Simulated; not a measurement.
Born–Oppenheimer molecular dynamics of C$_{3}$H$_{9}$NO (14 atoms, charge 0, multiplicity 1). It starts from a relaxed structure.

All numbers below come from an electronic-structure code, UKS BLYP/6-31G.

```
ensemble                      : NVE (velocity Verlet)
time step                     : 3 fs
steps asked                   : 40
starting velocities drawn for : 3000 K
seed                          : 208625
```

First frame:

```xyz
14
Properties=species:S:1:pos:R:3
C -1.864 -0.079 -1.280
C -0.497 -0.581 -0.799
O -0.044 0.322 0.273
C 1.307 -0.049 0.818
N 1.715 0.866 1.839
H -2.251 -0.721 -2.091
H -1.782 0.953 -1.658
H -2.589 -0.085 -0.450
H 0.238 -0.583 -1.633
H -0.570 -1.623 -0.419
H 1.251 -1.074 1.231
H 2.036 -0.036 -0.014
H 1.153 0.840 2.692
H 1.885 1.821 1.519
```

(1) What does the run give?

(2) What happens to the structure?

(3) How do temperature and energy run in time?

Answers

(1) All steps were run.

```yaml
steps_done: 40
time_covered: 120 fs
mean_temperature_over_the_second_half: 3365493 K
spread_of_the_potential_energy_over_the_second_half: 228.2 meV per atom
mean_potential_energy_of_the_second_half_above_the_start: 3026.1 meV per atom
```

The conserved energy changed by up to 380000 meV per atom, so the integration failed: the time step of 3 fs is too long for the fastest motions that this run met, and the later frames carry no physical meaning.

(2) Parted: C1–C2 1.53 → 12.50 Å, C1–H6 1.10 → 16.98 Å, C1–H7 1.10 → 164.10 Å, C1–H8 1.10 → 18.02 Å, C2–H9 1.11 → 14.37 Å, C2–H10 1.11 → 106.18 Å. It ends as C + C + CO + H + H + H + H + H + H + H + H + H + N. Pairs count as bonded within 1.25 times the sum of covalent radii (0.12 Å more for H–H). Another seed would give other details.

(3) 
```
time (fs)    T (K)  potential energy less start (eV)  conserved less start (meV/atom)
        0     3000                             0.000                             0.00
        9     2441                             8.217                           525.02
       18     3216                            11.859                           871.04
       27    95728                            19.216                         11646.26
       36    97438                            19.508                         11856.59
       45  3149045                            33.179                        350933.77
       54  3149712                            35.378                        351164.70
       63  3153759                            38.744                        351853.50
       72  3225441                            41.054                        359960.50
       81  3445147                            42.992                        384441.05
       90  3445115                            43.175                        384450.61
       99  3445520                            42.570                        384452.27
      108  3447295                            40.135                        384474.94
      117  3445537                            43.080                        384490.60
```

The run took 9.6 min on 2 threads of Arm Neoverse N1, on a shared host, peak memory 0.16 GiB.
